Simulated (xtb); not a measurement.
xtb input:

```bash
xtb mol.xyz --gfn 2 --ohess tight --chrg 0 --uhf 2
```
mol.xyz:
```
7

C     -0.59194179     0.06308796     0.01446359
N      0.86893101    -0.07984878    -0.30393368
H     -1.11305483    -0.64720832    -0.63198826
H     -0.82547808     1.07826366    -0.30711307
H     -0.86494594    -0.04589303     1.07093745
H      1.10852179    -0.99826483    -0.00022719
H      1.42354140     0.60309907     0.22547956
```

**Question.** Predict the final energy.

**Answer.** -7.38503 Eh (GFN2-xTB). The input is methylamine run as a triplet (`--uhf 2`), not in its singlet ground state. The C–N bond breaks during the optimisation, so this is the energy of a triplet CH3···NH2 radical pair held by a C–H···N contact, not of intact methylamine.
